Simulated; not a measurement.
`N=C(F)CO` → `[CH2]` (triplet) + `N=C(O)F`  (formal loss of a carbene)

Program: an electronic-structure code. Geometries: PBE0-D4/def2-TZVP. ΔE: electronic, gas phase. CCSD(T)/CBS is the MP2 limit (def2-TZVPP, def2-QZVPP) plus CCSD(T) − MP2 in def2-TZVPP, frozen cores. This one scheme is used for every species. DFT in def2-TZVPP. Triplets are unrestricted, without spin–orbit coupling. Each species was taken in one conformer, which may not be the lowest.

| level | ΔE (eV) | difference from CCSD(T)/CBS |
| --- | --- | --- |
| LDA (SPW92) | 4.67 | 0.65 |
| revPBE-D4 | 3.88 | -0.14 |
| r2SCAN-D4 | 3.68 | -0.34 |
| PBE0-D4 | 3.91 | -0.11 |
| PBE-QIDH | 3.89 | -0.13 |
| PBE | 3.96 | -0.06 |
| revPBE | 3.70 | -0.32 |
| PBE0 | 3.86 | -0.16 |
| r2SCANh | 3.65 | -0.37 |
| CAM-B3LYP | 3.90 | -0.12 |
| CCSD(T)/CBS | 4.02 | 0 |

Largest T1 diagnostic among the species: 0.013.

Leaving LDA and LC-ωPBE aside and taking each functional with its dispersion term where it has one, the values, not all of them listed here, spread over 0.45 eV, from r2SCAN0-D4 to ωB97X-V. LDA lies +0.71 eV from PBE without D4. From BLYP to BHLYP (50 % exact exchange), in def2-TZVPP and without D4, ΔE moves by −0.08 eV. In def2-TZVPP, CCSD(T) changes the Hartree–Fock value by +1.44 eV (the triples alone add +0.11 eV) and MP2 changes it by +1.51 eV.

CCSD(T)/CBS has its own doubt, a few kJ/mol and more with outer-core shells, so smaller differences from it don't rank the levels.

Wall times of runs on species here (3 to 9 atoms): PBE-D4/def2-TZVPP single point (3 runs), 0.5 to 3 s each; r2SCAN0-D4/def2-TZVPP single point (3 runs), 0.81 to 5.5 s each; CCSD(T)/def2-QZVPP single point, 5.5 s; PBE0-D4/def2-TZVP vibrational analysis (3 runs), 1.9 s to 2.3 min each. They ran on 2 threads of various AMD EPYC and Arm Neoverse processors. The hosts were shared, and the program was a development build.
